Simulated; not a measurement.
Final energies of C2H2 (C#C) in kcal/mol relative to the state "singlet", each level at its own relaxed geometry (unnamed code in def2-TZVP; open shells unrestricted; singlets unrestricted at PBE, unrestricted at r2SCAN, unrestricted at B3LYP (VWN5), unrestricted at PBE0). A few starts can't show that the lowest structure is among them.

The multiplicity alone is fixed; the levels may sit in different spatial states of the open shells.

The structure taken as zero, at PBE0/def2-TZVP:

```xyz
4

C     -0.5280     0.0590    -0.2755
C      0.5280    -0.0590     0.2755
H     -1.4674     0.1639    -0.7657
H      1.4674    -0.1639     0.7657
```
Charge 0, spin multiplicity 1.

```tsv
state	ends at PBE0 as	PBE	r2SCAN	B3LYP (VWN5)	PBE0
singlet	bonds of the start (D∞h)	0.0	0.0	0.0	0.0
triplet	bonds of the start (C2v)	85.9	79.7	86.3	83.4
```
